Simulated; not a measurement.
input.yaml

```yaml
crystal:
  periodic: [false, false, false]
  atoms:
    - { symbol: B, position_ang: [0.0, 0.0, 0.0] }
    - { symbol: H, position_ang: [0.7533, 0.0, 1.1682] }
    - { symbol: F, position_ang: [1.5135, 0.0, 0.1406] }
    - { symbol: O, position_ang: [-1.2211, 0.0, -0.705] }
    - { symbol: H, position_ang: [-1.7308, -0.8467, -0.4965] }
basis:
  gaussian: { orbitals: def2-SVPD }
hamiltonian:
  xc: pbe0
  dispersion: d4
relax:
  f_tol: 0.15
  max_steps: 25
  restrain:
    - { distance: [1, 2], at: 2.12, k: 30.0 }
    - { distance: [0, 1], at: 1.19, k: 30.0 }
    - { distance: [0, 2], at: 1.32, k: 30.0 }
```

Command:

```bash
$ dft run input.yaml --threads 1 --pin off --max-ram 2048MiB --backend cpu --events-out ev --progress --plain --runs-dir out
```

Hardware: 1 thread of Arm Neoverse V1, on a shared host.

Task: Roughly how long does this run take, and how much memory?

Result: 20 s, with a peak of 0.12 GiB, for 10 ionic steps.
